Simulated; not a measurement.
System: rock-salt CsF. Method: PBE-D3(BJ) (PAW).

Settings: plane-wave cutoff 520 eV, 10×10×10 k mesh, Fermi–Dirac smearing 0.01 eV, scalar-relativistic PAW data made under PBE.

Pressure at four volumes; x = ln(V/27.663 Å³). One pressure is withheld.

```csv
V (Å³/atom),x,P (GPa)
26.003,-0.0619,?
26.556,-0.0408,1.039
27.663,0.0000,-0.003
29.323,0.0583,-1.157
```

**Question.** Pass a parabola P(x) through the three rows shown, estimate the bulk modulus and its pressure derivative near zero pressure, and predict the withheld pressure.

**Answer.** Slopes between the rows: (-0.003 − (1.039))/(0.0000 − (-0.0408)) = -25.54 and (-1.157 − (-0.003))/(0.0583 − (0.0000)) = -19.79 GPa. Their difference over the span 0.0991 is c = 5.75/0.0991 = 58.0 GPa, so P(x) = 1.039 + (-25.54)(x − (-0.0408)) + 58.0 (x − (-0.0408))(x − (0.0000)). At the middle row B = −dP/dx = −[-25.54 + 58.0 × 0.0408] = 23.2 GPa, and B′ = dB/dP = 2c/B = 5.0. At x = -0.0619 the parabola gives 1.654 GPa; the run gives 1.665 GPa. The Birch–Murnaghan fit to the energies at all volumes has B0 = 23.0 GPa and B′ = 5.1.

Spin–orbit coupling is not included.
